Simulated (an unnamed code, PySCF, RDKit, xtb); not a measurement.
# [C2H3]+: from the formula to a structure, part 2 of 2

Task: start from the formula [C2H3]+ (charge +1), draw up candidate structures, narrow them down in stages, and characterise the one that lies lowest at 400 K.

xtb, the unnamed code and PySCF; isolated molecules. Earlier steps stand in the parts before.

### 13 Frequencies after a tight-binding relaxation (GFN2-xTB)

Input file start.xyz:

```xyz
5
c005
C     -0.838144    -0.890797    -0.172715
C     -0.250972    -0.052969    -0.834805
H     -1.530627     0.001887    -0.778767
H      0.270995     0.689259    -1.421521
H     -1.357422    -1.634341     0.414717
```

On the command line:

```bash
xtb start.xyz --gfn 2 --ohess tight --chrg 1
```

Standard output, shortened:

```text
* xtb version 6.7.1
[...]
          :  # basis functions                  11          :
[...]
          :  # electrons                        10          :
[...]
          :  Hamiltonian                  GFN2-xTB          :
[...]
          :  net charge                          1          :
          :  unpaired electrons                  0          :
[...]
   *** convergence criteria satisfied after 9 iterations ***
[...]
   *** GEOMETRY OPTIMIZATION CONVERGED AFTER 8 ITERATIONS ***
[...]
   *** convergence criteria satisfied after 3 iterations ***
[...]
         ::                     SUMMARY                     ::
         :::::::::::::::::::::::::::::::::::::::::::::::::::::
         :: total energy              -5.192784517696 Eh    ::
         :: gradient norm              0.000346830168 Eh/a0 ::
         :: HOMO-LUMO gap              6.623271387184 eV    ::
         ::.................................................::
         :: SCC energy                -5.329852065506 Eh    ::
         :: -> isotropic ES            0.142485737358 Eh    ::
         :: -> anisotropic ES         -0.025623862501 Eh    ::
         :: -> anisotropic XC          0.014406644403 Eh    ::
         :: -> dispersion             -0.000655020422 Eh    ::
         :: repulsion energy           0.137067547810 Eh    ::
         :: add. restraining           0.000000000000 Eh    ::
         :: total charge               1.000000000000 e     ::
         :::::::::::::::::::::::::::::::::::::::::::::::::::::
[...]
         5        2.0000           -0.7626834             -20.7537 (HOMO)
         6                         -0.5192827             -14.1304 (LUMO)
[...]
     #   Z          covCN         q      C6AA      α(0)
     1   6          2.714     0.045    26.974     8.502
     2   6          2.714     0.045    26.973     8.501
     3   1          1.614     0.382     0.506     1.110
     4   1          0.926     0.264     0.825     1.421
     5   1          0.926     0.264     0.825     1.420
[...]
          | TOTAL ENERGY               -5.192784517696 Eh   |
          | TOTAL ENTHALPY             -5.156720417977 Eh   |
          | TOTAL FREE ENERGY          -5.182619809114 Eh   |
          | GRADIENT NORM               0.000346830533 Eh/α |
[...]
```

### 14 Electronic excitations (TD-B3LYP/def2-SVPD)

An in-house driver calls PySCF's response routines at TD-B3LYP/def2-SVPD; it has no typed input.

Standard output:

```text
coarse grid: 4032 points
cycle   1  E = -77.5008606365  dE =  5.032e-01  |g| = 1.801e-01  |ddm| = 5.839e+00
cycle   2  E = -77.5104760827  dE = -9.615e-03  |g| = 7.655e-02  |ddm| = 8.389e-01
cycle   3  E = -77.5121590263  dE = -1.683e-03  |g| = 1.549e-02  |ddm| = 2.262e-01
cycle   4  E = -77.5122266683  dE = -6.764e-05  |g| = 2.591e-03  |ddm| = 3.454e-02
cycle   5  E = -77.5122284128  dE = -1.744e-06  |g| = 9.840e-04  |ddm| = 1.655e-02
final grid: 38536 points
cycle   6  E = -77.5289876633  dE = -1.996e-05  |g| = 2.098e-03  |ddm| = 4.159e-02
cycle   7  E = -77.5289880672  dE = -4.040e-07  |g| = 1.841e-03  |ddm| = 6.847e-03
cycle   8  E = -77.5289889861  dE = -9.189e-07  |g| = 3.382e-04  |ddm| = 3.350e-03
cycle   9  E = -77.5289890075  dE = -2.137e-08  |g| = 1.794e-04  |ddm| = 4.859e-04
cycle  10  E = -77.5289890157  dE = -8.215e-09  |g| = 1.665e-05  |ddm| = 1.841e-04
cycle  11  E = -77.5289890158  dE = -8.487e-11  |g| = 2.497e-06  |ddm| = 4.883e-05
converged SCF energy = -77.5289890158

Static polarisability (au): isotropic 17.113, principal 12.945 14.898 23.495

Singlet excitations
state   eV       nm        f      main configurations
  1   6.6958    185.2   0.00000   H->L 1.00
  2   8.6206    143.8   0.04238   H->L+1 0.68, H-1->L 0.31
  3   9.1570    135.4   0.01972   H->L+2 0.99
  4  10.5118    117.9   0.00000   H-1->L+1 0.99
  5  11.3216    109.5   0.00000   H->L+3 0.96
  6  11.8065    105.0   0.11066   H-2->L 0.63, H-1->L 0.26, H->L+1 0.09
  7  12.0579    102.8   0.02655   H->L+4 0.99
  8  12.7587     97.2   0.51005   H-1->L 0.35, H-2->L 0.32, H->L+1 0.16

Triplet excitations (Tamm-Dancoff, eV): 6.0721 6.0807 8.6485
```

The roots found:

```csv
excited state,energy (eV),strength
1,6.696,0.0000
2,8.621,0.0424
3,9.157,0.0197
4,10.512,0.0000
5,11.322,0.0000
6,11.806,0.1107
7,12.058,0.0266
8,12.759,0.5101
```

### 15 NMR shieldings (GIAO PBE0/pcSseg-1)

An in-house driver calls PySCF's response routines at GIAO PBE0/pcSseg-1; it has no typed input.

Standard output:

```text
coarse grid: 4032 points
cycle   1  E = -77.4460783413  dE =  5.285e-01  |g| = 1.929e-01  |ddm| = 1.834e+00
cycle   2  E = -77.4574241808  dE = -1.135e-02  |g| = 7.260e-02  |ddm| = 2.634e-01
cycle   3  E = -77.4587285459  dE = -1.304e-03  |g| = 1.315e-02  |ddm| = 8.354e-02
cycle   4  E = -77.4587682017  dE = -3.966e-05  |g| = 1.311e-03  |ddm| = 1.079e-02
cycle   5  E = -77.4587686481  dE = -4.465e-07  |g| = 2.443e-04  |ddm| = 3.107e-03
final grid: 38536 points
cycle   6  E = -77.4714627033  dE = -1.732e-05  |g| = 2.509e-03  |ddm| = 1.633e-02
cycle   7  E = -77.4714633883  dE = -6.850e-07  |g| = 2.036e-03  |ddm| = 4.556e-03
cycle   8  E = -77.4714644453  dE = -1.057e-06  |g| = 2.949e-04  |ddm| = 1.619e-03
cycle   9  E = -77.4714644552  dE = -9.926e-09  |g| = 2.168e-04  |ddm| = 2.926e-04
cycle  10  E = -77.4714644670  dE = -1.177e-08  |g| = 1.035e-05  |ddm| = 1.293e-04
cycle  11  E = -77.4714644670  dE = -2.591e-11  |g| = 2.288e-06  |ddm| = 1.093e-05
converged SCF energy = -77.4714644670

GIAO shielding tensors (ppm)
atom      isotropic    diamagn.    paramagn.     s11        s22        s33       span
  0 C       90.556     253.215    -162.659      9.829     13.153    248.686    238.857
  1 C       90.561     252.745    -162.184      9.829     13.163    248.692    238.862
  2 H       28.568      21.524       7.044     25.662     29.072     30.970      5.308
  3 H       26.153      27.173      -1.019     21.211     21.665     35.583     14.372
  4 H       26.153      26.897      -0.744     21.211     21.665     35.583     14.372
```

Isotropic shieldings (absolute, not shifts):

```csv
atoms,shielding (ppm)
C1,90.6
C2,90.6
H3,28.57
H4,26.15
H5,26.15
```

### 16 One electron fewer at the same geometry (PBE0/def2-TZVPD)

Input file input.yaml:

```yaml
basis:
  gaussian: {orbitals: def2-TZVPD}
crystal:
  periodic: [false, false, false]
  atoms:
    - {symbol: C, position_ang: [-0.838144, -0.890797, -0.172715]}
    - {symbol: C, position_ang: [-0.250972, -0.052969, -0.834805]}
    - {symbol: H, position_ang: [-1.530627, 0.001887, -0.778767]}
    - {symbol: H, position_ang: [0.270995, 0.689259, -1.421521]}
    - {symbol: H, position_ang: [-1.357422, -1.634341, 0.414717]}
total_charge: 2
magnetization: {spin_polarized: true, initial_magnetization: 1}
hamiltonian: {xc: pbe0}
```

On the command line:

```bash
dft run input.yaml --threads 1 --pin off --max-ram 2610MiB --events-out events.jsonl --progress --plain --runs-dir runs
```

Standard output:

```text
Warning: RAYON_NUM_THREADS=1 ignored (pool sized by the plan → 1); use --threads N
[... 2 set-up lines as earlier in the session ...]
  parameter a = 0.25
  parameter kappa = 0.804
  parameter beta = 0.06672455060314922
  exchange = (1 - a)*pbe_x(kappa = kappa, mu = beta*pi^2/3) + a*exact_x
  correlation = pbe_c(beta = beta)
501 factors; their error is unknown
mean field evaluation 1: about -2083.2876 eV, gradient 3.5e1 eV
mean field evaluation 2: about -2086.5370 eV, gradient 2.2e1 eV
mean field evaluation 4: about -2088.7470 eV, gradient 3.4e-1 eV
mean field evaluation 8: about -2088.7289 eV, gradient 6.1e-3 eV
mean field -2088.72892825 eV, -76.7593723219 hartree, gradient 3.6e-5 eV, S^2 0.752867; 0 other end points of the search recorded, 0 dependent functions left out
reference -2088.72894904 eV, -76.7593730859 hartree; 7, 6 occupied and 94, 95 virtual orbitals, 501 factors
Total energy: -2088.72894904 eV, -76.7593730859 hartree
```

Wall time 2 s (1 thread of Arm Neoverse V1, shared host).

Difference from the parent: 20.49 eV.

### 17 One electron more at the same geometry (PBE0/def2-TZVPD)

input.yaml: that of step 16 with these lines changed.

```diff
@@ -1,3 +1 @@
-basis:
-  gaussian: {orbitals: def2-TZVPD}
 crystal:
@@ -10,4 +8,11 @@
     - {symbol: H, position_ang: [-1.357422, -1.634341, 0.414717]}
-total_charge: 2
-magnetization: {spin_polarized: true, initial_magnetization: 1}
-hamiltonian: {xc: pbe0}
+basis:
+  gaussian:
+    orbitals: def2-TZVPD
+magnetization:
+  spin_polarized: true
+  initial_magnetization: 1
+hamiltonian:
+  xc: pbe0
+scf:
+  lower_state_search: off
```

On the command line:

```bash
dft run input.yaml --threads 1 --pin off --max-ram 2610MiB --events-out events.jsonl --progress --plain --runs-dir runs
```

Standard output, shortened:

```text
Warning: RAYON_NUM_THREADS=1 ignored (pool sized by the plan → 1); use --threads N
[... 2 set-up lines as earlier in the session ...]
[...]
501 factors; their error is unknown
[...]
mean field -2114.69141231 eV, -77.7134760132 hartree, gradient 6.3e-6 eV, S^2 0.756345; 0 other end points of the search recorded, 0 dependent functions left out
reference -2114.69143925 eV, -77.7134770032 hartree; 8, 7 occupied and 93, 94 virtual orbitals, 501 factors
Total energy: -2114.69143925 eV, -77.7134770032 hartree
Checks for a lower state left out: stability, starts, cluster_reference, orbital_swaps, neighbouring_geometries, increment
```

It took 1.4 s on 1 thread of Arm Neoverse V1, shared host.

Parent less the species with the added electron: 5.47 eV.

### 18 The triplet at the same geometry (PBE0/def2-TZVPD)

Input file input.yaml:

```yaml
basis:
  gaussian:
    orbitals: def2-TZVPD
crystal:
  periodic: [false, false, false]
  atoms:
    - symbol: C
      position_ang: [-0.838144, -0.890797, -0.172715]
    - symbol: C
      position_ang: [-0.250972, -0.052969, -0.834805]
    - symbol: H
      position_ang: [-1.530627, 0.001887, -0.778767]
    - symbol: H
      position_ang: [0.270995, 0.689259, -1.421521]
    - symbol: H
      position_ang: [-1.357422, -1.634341, 0.414717]
total_charge: 1
magnetization:
  spin_polarized: true
  initial_magnetization: 2
hamiltonian:
  xc: pbe0
```

On the command line:

```bash
dft run input.yaml --threads 1 --pin off --max-ram 2610MiB --events-out events.jsonl --progress --plain --runs-dir runs
```

Standard output, shortened:

```text
Warning: RAYON_NUM_THREADS=1 ignored (pool sized by the plan → 1); use --threads N
[... 7 set-up lines as earlier in the session ...]
501 factors; their error is unknown
mean field evaluation 1: about -2097.5720 eV, gradient 3.5e1 eV
mean field evaluation 2: about -2099.1167 eV, gradient 2.9e1 eV
mean field evaluation 4: about -2103.2398 eV, gradient 6.0e-1 eV
mean field evaluation 8: about -2103.2298 eV, gradient 3.6e-1 eV
mean field evaluation 16: about -2103.2435 eV, gradient 4.3e-1 eV
mean field evaluation 32: about -2103.1294 eV, gradient 3.2e0 eV
mean field -2103.26830855 eV, -77.2936846927 hartree, gradient 8.6e-6 eV, S^2 2.010714; 3 other end points of the search recorded, 0 dependent functions left out
reference -2103.26833214 eV, -77.2936855597 hartree; 8, 6 occupied and 93, 95 virtual orbitals, 501 factors
Total energy: -2103.26833214 eV, -77.2936855597 hartree
```

Wall time 10 s (1 thread of Arm Neoverse V1, shared host).

It lies 5.95 eV above the singlet.

### 19 Stability of the closed-shell solution (PBE0/def2-SVP)

Input file input.py:

```python
from pyscf import gto, dft

molecule = gto.M(
    atom=[
    ('C', (-0.838144, -0.890797, -0.172715)),
    ('C', (-0.250972, -0.052969, -0.834805)),
    ('H', (-1.530627, 0.001887, -0.778767)),
    ('H', (0.270995, 0.689259, -1.421521)),
    ('H', (-1.357422, -1.634341, 0.414717)),
],
    verbose=3,
    spin=0,
    charge=1,
    max_memory=1860,
    basis='def2-svp',
)

ks = dft.RKS(molecule, xc='pbe0')
ks = ks.density_fit(auxbasis='def2-universal-jkfit')
ks.max_cycle = 100
ks.grids.level = 3
ks.kernel()
if not ks.converged:
    ks = ks.newton().run(ks.mo_coeff, ks.mo_occ)

e_final = ks.e_tot
print(f'total energy: {e_final:.8f} hartree')
mo_i, mo_e, stable_i, stable_e = ks.stability(internal=True, external=True, return_status=True)
print('stable: internal', stable_i, 'external', stable_e)
```

On the command line:

```bash
OMP_NUM_THREADS=1 python input.py
```

Standard output:

```text
converged SCF energy = -77.4241832503314
total energy: -77.42418325 hartree
<class 'pyscf.df.df_jk.DFRKS'> wavefunction is stable in the internal stability analysis
<class 'pyscf.df.df_jk.DFRKS'> wavefunction is stable in the real -> complex stability analysis
<class 'pyscf.df.df_jk.DFRKS'> wavefunction is stable in the RHF/RKS -> UHF/UKS stability analysis
stable: internal True external True
```

### 20 Summary of results

What follows sums up all 2 parts.

| quantity | value |
| --- | --- |
| lowest structure found | hydrogen-bridged, singlet, C2v |
| next finalist | [CH+]=C, singlet, 2.8 kcal/mol higher in G |
| share at equilibrium, among the finalists | 97.2 % |
| funnel | 9 starts, 4 minima at GFN2-xTB, 7 screening runs, 3 relaxed, 3 ranked |
| harmonic wavenumbers, lowest and highest (PBE0-D4/def2-TZVP) | 581 and 3382 cm⁻¹ |
| rotational constants, same geometry | 13.65, 1.149, 1.06 cm⁻¹ |
| HOMO energy (PBE0/def2-TZVPD) | -17.37 eV |
| LUMO energy (PBE0/def2-TZVPD) | -8.09 eV |
| HOMO–LUMO gap (PBE0/def2-TZVPD) | 9.28 eV |
| lowest excitation (TD-B3LYP/def2-SVPD) | 6.70 eV (f = 0.000) |
| strongest of the states computed, same level | 12.76 eV (f = 0.510) |
| lowest triplet excitation, same level, Tamm-Dancoff | 6.07 eV |
| vertical ionisation energy | 20.49 eV |
| vertical recombination energy (electron added) | 5.47 eV |
| vertical triplet less singlet | +5.95 eV |

The lowest structure found is a hydrogen-bridged structure, in which H3 bridges C2 and C1 (1.282 and 1.282 Å). It came from a random start; the drawn patterns missed it. The margin, 2.8 kcal/mol, is modest. r2SCAN-D4/def2-SVP, PBE0-D4/def2-TZVP and MP2/def2-TZVPP already put its bonding pattern lowest among the structures in one piece; GFN2-xTB, HF/STO-3G and HF/def2-TZVPP favour the singlet [CH+]=C. A large T1 diagnostic among the finalists warns that one reference determinant may not suffice. It concerns: the finalist [CH+]=C (singlet). The search is not exhaustive (a finite list of starts, one conformer a finalist), so a lower isomer can't be ruled out.
